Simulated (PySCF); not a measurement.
Ligands exchanged one at a time, B Cl-CH3. Gas-phase values, no solvent. Strings in code marks are SMILES.

Level of theory: PBE0-D4/def2-TZVP (PySCF). All candidates: neutral, multiplicity 1. Excitations are Tamm–Dancoff values on a coarser integration grid. The basis has no diffuse functions, so Rydberg states are missing or too high.

```yaml
dipole_moment: 1.43 D
HOMO–LUMO gap: 7.72 eV
T1 excitation (TDA): 5.76 eV
```

Question: Which member has these values?
A. `ClB(Cl)Cl`
B. `CB(C)C`
C. `CB(C)Cl`
D. `CB(Cl)Cl`

Answer: D, `CB(Cl)Cl`. The others give `CB(C)Cl`: 1.60 D, 7.61 eV, 5.46 eV; `CB(C)C`: 0.04 D, 8.38 eV, 5.92 eV; `ClB(Cl)Cl`: 0.00 D, 7.40 eV, 5.52 eV
